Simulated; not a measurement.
The input, for the program:

```yaml
crystal:
  periodic: [false, false, false]
  atoms:
    - {symbol: Ga, position_ang: [0.000003, -0.387009, 1.121387]}
    - {symbol: N, position_ang: [-0.000049, -0.183611, -0.825014]}
    - {symbol: P, position_ang: [0.000008, -0.319098, -2.348756]}
    - {symbol: H, position_ang: [0.000039, 0.889718, 2.052383]}
basis:
  gaussian: {orbitals: cc-pVDZ}
magnetization: {spin_polarized: false, initial_magnetization: 2}
hamiltonian: {xc: pbe0}
correlation: {method: fic_mrcisd_q, electrons: outside_noble_gas, active_space: {window: {electrons: 4, orbitals: 4}}}
accuracy: high
```

```sh
$ dft run in.yaml --threads 1 --pin off --events-out ev --progress --plain --max-ram 2393MiB
```

(1) One thing in this input was set wrong on purpose, beside settings that are merely unusual. What is the gravest fault, and what does the program do?

Results:

(1) Active space on a functional. How the run ends: refused.
```
Error: invalid value for `correlation.active_space`: it starts from restricted Hartree–Fock orbitals; set hamiltonian.xc: hf without magnetization.spin_polarized
```

Time and hardware: the run behind this (4 atoms in its input) lasted 0.03 s of wall time on one thread of Arm Neoverse V2. The host was shared, so the time is rough. The program was a development build.
